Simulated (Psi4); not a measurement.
# P2 (diphosphorus): PBE0/def2-TZVPPD

Aim: the vertical electron affinity of P2 (diphosphorus) at PBE0/def2-TZVPPD, from 2 runs. 

The calculation is run with Psi4 1.11.

1 further run of the same task is left out (it didn't finish).

## 1. The structure to begin with

P2: 2 atoms, total charge 0, spin state singlet. As SMILES, `P#P`. The bond length is the measured one.

Bond lengths: P1–P2 1.893 Å.

## 2. The energy at PBE0/def2-TZVPPD

File job.py:

```python
import psi4

psi4.set_memory(1600000000)
psi4.set_num_threads(1)
psi4.set_output_file('p2.out', False)

mol = psi4.geometry("""
0 1
P      0.00000000     0.00000000     0.00000000
P      0.00000000     0.00000000     3.57800744
units au
symmetry c1
""")

psi4.set_options({
    'basis': 'def2-TZVPPD',
    'reference': 'rks',
    'puream': True,
    'e_convergence': 1e-09,
    'd_convergence': 1e-08,
    'scf_type': 'pk',
    'dft_radial_points': 99,
    'dft_spherical_points': 590,
})

e_tot, wfn = psi4.energy('pbe0', molecule=mol, return_wfn=True)
psi4.oeprop(wfn, 'MAYER_INDICES', 'MULLIKEN_CHARGES', 'WIBERG_LOWDIN_INDICES', title='PBE0')
print(f'pbe0 energy: {e_tot:.10f} Eh')
```

Started as:

```
$ python job.py
```

p2.out:

```text
[...]
  Running in c1 symmetry.
[...]
  Nuclear repulsion =   62.884162141373302
[...]
  Multiplicity = 1
[...]
  Nalpha       = 15
  Nbeta        = 15
[...]
    Number of basis functions: 96
[...]
   @RKS iter   1:  -682.37726460442127   -3.13434e-01   5.12199e-03 ADIIS/DIIS
[...]
   @RKS iter   8:  -682.44856827279693   -2.50111e-12   1.92263e-09 DIIS
[...]
    Orbital Energies [Eh]
    ---------------------
    Doubly Occupied:
       1A    -77.236145     2A    -77.236114     3A     -6.632753
       4A     -6.632274     5A     -4.767829     6A     -4.767829
       7A     -4.767633     8A     -4.767633     9A     -4.764869
      10A     -4.762654    11A     -0.700092    12A     -0.478416
      13A     -0.307490    14A     -0.297424    15A     -0.297424
[...]
  @RKS Final Energy:  -682.44856827279693
   => Energetics <=
    Nuclear Repulsion Energy =             62.8841621413733023
    One-Electron Energy =               -1069.1514567790661658
    Two-Electron Energy =                 358.6878060573850462
    DFT Exchange-Correlation Energy =     -34.8690796924890165
    Empirical Dispersion Energy =           0.0000000000000000
    VV10 Nonlocal Energy =                  0.0000000000000000
    Total Energy =                       -682.4485682727968197
[...]
 Multipole Moments:
 ------------------------------------------------------------------------------------
     Multipole            Electronic (a.u.)      Nuclear  (a.u.)        Total (a.u.)
 ------------------------------------------------------------------------------------
 L = 1.  Multiply by 2.5417464519 to convert [e a0] to [Debye]
 Dipole X            :          0.0000000            0.0000000            0.0000000
 Dipole Y            :         -0.0000000            0.0000000           -0.0000000
 Dipole Z            :          0.0000000            0.0000000            0.0000000
 Magnitude           :                                                    0.0000000
[...]
  Mulliken Charges: (a.u.)
   Center  Symbol    Alpha    Beta     Spin     Total
       1     P     7.50000  7.50000  0.00000 -0.00000
       2     P     7.50000  7.50000  0.00000  0.00000
   Total alpha = 15.00000, Total beta = 15.00000, Total charge = -0.00000
  Mayer Bond Indices:
[...]
```

Standard output:

```text
pbe0 energy: -682.4485682728 Eh
```

Wall time 9.9 s (1 thread of AMD EPYC 7R43 (Zen 3), shared host); peak memory 0.63 GiB.

## 3. The doublet anion, same level

File calc.in:

```
memory 1600 mb

molecule geom {
  -1 2
  P      0.000000     0.000000     0.000000
  P      0.000000     0.000000     1.893400
  symmetry c1
  no_reorient
  no_com
}

set {
  basis                def2-TZVPPD
  reference            uks
  puream               true
  e_convergence        1e-09
  d_convergence        1e-08
  scf_type             pk
  dft_radial_points    99
  dft_spherical_points 590
  maxiter              100
}

e_tot, wfn = energy("pbe0", return_wfn=True)
oeprop(wfn, "LOWDIN_CHARGES", "WIBERG_LOWDIN_INDICES", "MAYER_INDICES")
print_variables()
```

Started as:

```
$ psi4 -n 1 calc.in calc.out
```

calc.out:

```text
[...]
  Running in c1 symmetry.
[...]
  Nuclear repulsion =   62.884162036944126
[...]
  Multiplicity = 2
[...]
  Nalpha       = 16
  Nbeta        = 15
[...]
    Number of basis functions: 96
[...]
   @UKS iter   1:  -682.29622698796504   -2.32396e-01   6.44748e-03 ADIIS/DIIS
[...]
   @UKS iter  10:  -682.46862134756634   -2.38742e-12   2.68797e-09 DIIS
[...]
   @S^2 Observed:                7.571491914E-01
[...]
    Orbital Energies [Eh]
    ---------------------
    Alpha Occupied:
       1A    -76.977421     2A    -76.977389     3A     -6.375914
       4A     -6.375449     5A     -4.512052     6A     -4.511855
       7A     -4.510764     8A     -4.510580     9A     -4.509239
      10A     -4.507004    11A     -0.462356    12A     -0.249596
      13A     -0.080428    14A     -0.077737    15A     -0.069659
      16A      0.054886
    Alpha Virtual:
      17A      0.122081    18A      0.182632    19A      0.206442
      20A      0.270047    21A      0.272928    22A      0.273682
      23A      0.305054    24A      0.305075    25A      0.311369
[...]
  @UKS Final Energy:  -682.46862134756634
   => Energetics <=
    Nuclear Repulsion Energy =             62.8841620369441259
    One-Electron Energy =               -1076.6405909644872736
    Two-Electron Energy =                 366.3508920541617613
    DFT Exchange-Correlation Energy =     -35.0630844741849828
    Empirical Dispersion Energy =           0.0000000000000000
    VV10 Nonlocal Energy =                  0.0000000000000000
    Total Energy =                       -682.4686213475663408
[...]
 Multipole Moments:
 ------------------------------------------------------------------------------------
     Multipole            Electronic (a.u.)      Nuclear  (a.u.)        Total (a.u.)
 ------------------------------------------------------------------------------------
 L = 1.  Multiply by 2.5417464519 to convert [e a0] to [Debye]
 Dipole X            :         -0.0000000            0.0000000           -0.0000000
 Dipole Y            :          0.0000000            0.0000000            0.0000000
 Dipole Z            :        -55.4591154           53.6701117           -1.7890037
 Magnitude           :                                                    1.7890037
[...]
```

Wall time 17 s (1 thread of AMD EPYC 7R43 (Zen 3), shared host); peak memory 0.63 GiB.

## 4. Summary of results

Level: PBE0/def2-TZVPPD.

| quantity | value |
| --- | --- |
| singlet P2: total energy | -682.44857 Eh |
| singlet P2: dipole moment | 0.00 D |
| singlet P2: HOMO energy | -8.09 eV |
| singlet P2: LUMO energy | -2.61 eV |
| singlet P2: HOMO–LUMO gap | 5.48 eV |
| doublet anion: total energy | -682.46862 Eh |
| doublet anion: HOMO energy (highest over α and β) | 1.49 eV |
| doublet anion: LUMO energy (lowest over α and β) | 3.32 eV |
| doublet anion: ⟨S²⟩ | 0.757 |
| vertical electron affinity (to the doublet anion) | 0.546 eV |

At fixed nuclei the extra electron is bound by 0.55 eV (52.6 kJ/mol). The HOMO (doublet anion) lies at positive energy, 1.49 eV; only total energies tell whether the electron is bound.
